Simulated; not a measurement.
System: cubic perovskite KNbO3 (cubic high-temperature phase). Method: B3LYP (VWN-RPA form) (plane waves, PAW).

Settings: plane-wave cutoff 460 eV, 6×6×6 k mesh, Fermi–Dirac smearing 0.01 eV, no spin polarisation, scalar-relativistic PAW data made under PBE.

The cell has the measured lattice: a = b = c = 4.020 Å, α = β = γ = 90.00°.

What does this level give for the band gap and smallest direct gap on the k points sampled?


- band gap: 3.16 eV (on the SCF k mesh)
- smallest direct gap on the k points sampled: 3.83 eV

Note: held by symmetry at 0 K, a high-temperature phase can be a saddle point; cell and atoms aren't relaxed at this level (pressure -0.8 GPa).

Spin–orbit coupling is not included.
